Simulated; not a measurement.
Tetradymite Sb₂Te₃ was calculated with PBE-D3(BJ) (plane waves, PAW).

Settings: plane-wave cutoff 520 eV, 10×10×10 k mesh, scalar-relativistic PAW data made under PBE.

Computed at the level's own relaxed cell.

```
Sb2Te3
1.0
    2.13771     1.23421     9.94412
   -2.13771     1.23421     9.94412
    0.00000    -2.46841     9.94412
Sb Te
2 3
Direct
  0.60096   0.60096   0.60096
  0.39904   0.39904   0.39904
  0.00000   0.00000   0.00000
  0.78981   0.78981   0.78981
  0.21019   0.21019   0.21019
```

Task: Give the elastic tensor (Voigt notation, GPa, ions relaxed, in the Cartesian axes of the cell as printed).

Result: 
```
   81.5    19.6    28.1   -19.3     0.0     0.0
   19.6    81.5    28.1    19.3     0.0     0.0
   28.1    28.1    53.1     0.0     0.0     0.0
  -19.3    19.3     0.0    38.1     0.0     0.0
    0.0     0.0     0.0     0.0    38.1   -19.3
    0.0     0.0     0.0     0.0   -19.3    30.9
```

Note: the dispersion coefficients are held fixed in the derivatives.

Static lattice: no zero-point or thermal effects.

The program is a first-principles code.
